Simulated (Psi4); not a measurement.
# C4H8O (ethyl vinyl ether) at OMP2/cc-pVDZ (density fitting for correlation)

Aim: the energy change on altering one bond length of C4H8O (ethyl vinyl ether) at OMP2/cc-pVDZ (density fitting for correlation), from 2 runs. 

Program for the calculation: Psi4 1.11.

## Step 1: The structure to begin with

C4H8O has 13 atoms, charge 0, and is taken as a singlet. SMILES: `C=COCC`. Geometry: relaxed at PBE0-D4/def2-TZVP.

Bond lengths: C1–C2 1.330 Å, C2–O3 1.343 Å, O3–C4 1.415 Å, C4–C5 1.506 Å, C1–H6 1.081 Å, C1–H7 1.081 Å, C2–H8 1.085 Å, C4–H9 1.098 Å, C4–H10 1.097 Å, C5–H11 1.091 Å, C5–H12 1.092 Å, C5–H13 1.092 Å. Some angles: C1–C2–O3 128.2°, C2–O3–C4 116.8°, O3–C4–C5 108.2°, C1–C2–H8 121.6°, O3–C2–H8 110.2°, C2–C1–H6 118.6°, C2–C1–H7 123.6°, O3–C4–H9 109.3°, O3–C4–H10 109.3°, C5–C4–H9 111.2°.

## Step 2: The energy at OMP2/cc-pVDZ (density fitting for correlation)

c4h8o.inp

```
memory 1600 mb

molecule system {
  C     -1.483900    -0.016700     1.648800
  C     -0.811000    -1.000500     1.057900
  O      0.079700    -0.912700     0.056400
  C      0.349000     0.382600    -0.445700
  C      1.365300     0.257100    -1.549500
  H     -2.168100    -0.264800     2.447900
  H     -1.385600     1.024600     1.375300
  H     -0.934800    -2.035500     1.359300
  H     -0.583600     0.829500    -0.813200
  H      0.723000     1.016100     0.368600
  H      2.290500    -0.184700    -1.175100
  H      0.984800    -0.372200    -2.356100
  H      1.595100     1.242500    -1.959900
  symmetry c1
}

set globals {
  basis           cc-pVDZ
  puream          true
  e_convergence   1e-09
  d_convergence   1e-08
  scf_type        pk
  num_frozen_docc 5
}

energy_value = energy('omp2')
```

On the command line:

```bash
$ psi4 -n 1 c4h8o.inp c4h8o.out
```

c4h8o.out:

```text
Psi4 1.11 release

   => Loading Basis Set <=

    Name: CC-PVDZ
    Role: ORBITAL
    Keyword: BASIS

         ---------------------------------------------------------
                                   SCF
                              RHF Reference
                        1 Threads,   1525 MiB Core
         ---------------------------------------------------------

  ==> Geometry <==

    Molecular point group: c1
    Full point group: C1

    Geometry (in Angstrom), charge = 0, multiplicity = 1:

       Center              X                  Y                   Z               Mass
    ------------   -----------------  -----------------  -----------------  -----------------
         C           -1.412193029196     0.231202446757     1.528326522875    12.000000000000
         C           -0.739293029196    -0.752597553243     0.937426522875    12.000000000000
         O            0.151406970804    -0.664797553243    -0.064073477125    15.994914619570
[... 9 lines of this table left out ...]
         H            1.666806970804     1.490402446757    -2.080373477125     1.007825032230

  Running in c1 symmetry.

  Rotational constants: A =      0.55334  B =      0.09483  C =      0.08349 [cm^-1]
  Rotational constants: A =  16588.69087  B =   2842.78783  C =   2502.88576 [MHz]
  Nuclear repulsion =  177.646947595350582

[... 71 lines left out ...]
                        Total Energy        Delta E     RMS |[F,P]|
[... 4 lines left out ...]
   @RHF iter   3:  -230.97341374043518   -1.38239e-02   3.60570e-04 ADIIS/DIIS
[... 3 lines left out ...]
   @RHF iter   7:  -230.97490678151163   -1.24318e-06   2.47919e-06 DIIS
[... 3 lines left out ...]
   @RHF iter  11:  -230.97490693170533   -1.16927e-10   3.13994e-08 DIIS
[... 32 lines left out ...]
  @RHF Final Energy:  -230.97490693171761
[... 6 lines left out ...]
    Total Energy =                       -230.9749069317176122
[... 64 lines left out ...]
  DIE_IF_NOT_CONVERGED          => (empty)
[... 30 lines left out ...]
  MBIS_D_CONVERGENCE            => (empty)
[... 70 lines left out ...]
	Warning: cc_lambda option is changed to TRUE
[... 31 lines left out ...]
	DF-MP2 Total Energy (a.u.)         :  -231.71417834947539
[... 18 lines left out ...]
 ==============================================================================
 ======================== DF-OMP2 ITERATIONS ARE CONVERGED ====================
 ==============================================================================

	Computing MP2 energy using optimized MOs...
	=======================================================================
	Nuclear Repulsion Energy (a.u.)    :   177.64694759535058
	DF-HF Energy (a.u.)                :  -230.97490693171761
	REF Energy (a.u.)                  :  -230.96441082263379
	DF-MP2 Correlation Energy (a.u.)   :    -0.74834755985412
	DF-MP2 Total Energy (a.u.)         :  -231.72325449157174
	=======================================================================

	=======================================================================
	================ DF-OMP2 FINAL RESULTS ================================
	=======================================================================
	Nuclear Repulsion Energy (a.u.)    :   177.64694759535058
	DF-HF Energy (a.u.)                :  -230.97490693171761
	REF Energy (a.u.)                  :  -230.96441082263379
	DF-OMP2 Correlation Energy (a.u.)  :    -0.74834755984642
	Edfomp2 - Eref (a.u.)              :    -0.75884366893024
	DF-OMP2 Total Energy (a.u.)        :  -231.72325449156403
	=======================================================================

	total time  =         22 seconds =       0.37 minutes

    Psi4 run time: 0:00:26.23
```

It took 27 s on 1 thread of Intel Xeon Platinum 8559C (Emerald Rapids), shared host; peak memory 0.48 GiB.

## Step 3: The distorted shape, same level

c4h8o.xyz

```xyz
13
C4H8O
C     -1.498648    -0.172932     1.689835
C     -0.825748    -1.156732     1.098935
O      0.064952    -1.068932     0.097435
C      0.334252     0.226368    -0.404665
C      1.350552     0.100868    -1.508465
H     -2.182848    -0.421032     2.488935
H     -1.385600     1.024600     1.375300
H     -0.949548    -2.191732     1.400335
H     -0.598348     0.673268    -0.772165
H      0.708252     0.859868     0.409635
H      2.275752    -0.340932    -1.134065
H      0.970052    -0.528432    -2.315065
H      1.580352     1.086268    -1.918865
```

job.py

```python
import psi4

psi4.set_memory(1600000000)
psi4.set_num_threads(1)
psi4.set_output_file('psi4.out', False)

with open('c4h8o.xyz') as f:
    atoms = ''.join(f.readlines()[2:])
m = psi4.geometry('0 1\n' + atoms + 'symmetry c1\nno_reorient\nno_com')

psi4.set_options(dict(reference='rhf', puream=True, e_convergence=1e-09, d_convergence=1e-08, scf_type='pk', num_frozen_docc=5))

e_tot = psi4.energy('omp2/cc-pVDZ', molecule=m)
print('E =', round(e_tot, 9))
```

On the command line:

```bash
$ python job.py
```

psi4.out, cut to the lines that bear on the results:

```text
[...]
  Running in c1 symmetry.
[...]
  Nuclear repulsion =  177.102022109636152
[...]
   @RHF iter   3:  -230.95889794467143   -1.36514e-02   3.57606e-04 DIIS/ADIIS
[...]
   @RHF iter  11:  -230.96034106121678   -1.24572e-10   2.71760e-08 DIIS
[...]
  @RHF Final Energy:  -230.96034106122792
[...]
	Warning: cc_lambda option is changed to TRUE
[... 31 lines left out ...]
	DF-MP2 Total Energy (a.u.)         :  -231.70230678586057
[...]
	DF-MP2 Total Energy (a.u.)         :  -231.71155285301739
[...]
	DF-OMP2 Total Energy (a.u.)        :  -231.71155285301361
[...]
```

On the terminal:

```text
E = -231.711552853
```

Wall time 30 s (1 thread of Intel Xeon Platinum 8559C (Emerald Rapids), shared host); peak memory 0.48 GiB.

## Step 4: Summary of results

Level: OMP2/cc-pVDZ (density fitting for correlation), 5 core orbitals frozen.

```
                                                         quantity          value
                                        first shape: total energy  -231.72325 Eh
                 first shape: HOMO energy (Hartree–Fock orbitals)       -9.25 eV
                 first shape: LUMO energy (Hartree–Fock orbitals)        5.13 eV
               first shape: HOMO–LUMO gap (Hartree–Fock orbitals)       14.39 eV
         first shape: correlation energy (5 core orbitals frozen)     -748.3 mEh
                                    distorted shape: total energy  -231.71155 Eh
             distorted shape: HOMO energy (Hartree–Fock orbitals)       -9.30 eV
             distorted shape: LUMO energy (Hartree–Fock orbitals)        5.10 eV
           distorted shape: HOMO–LUMO gap (Hartree–Fock orbitals)       14.40 eV
     distorted shape: correlation energy (5 core orbitals frozen)     -751.2 mEh
energy change with the C1–H7 bond stretched from 1.081 to 1.243 Å       0.318 eV
```

What this shows: With the C1–H7 bond stretched from 1.081 to 1.243 Å the energy rises by 0.32 eV (7.3 kcal/mol). The first shape isn't relaxed at this level, so the change isn't measured from a minimum.
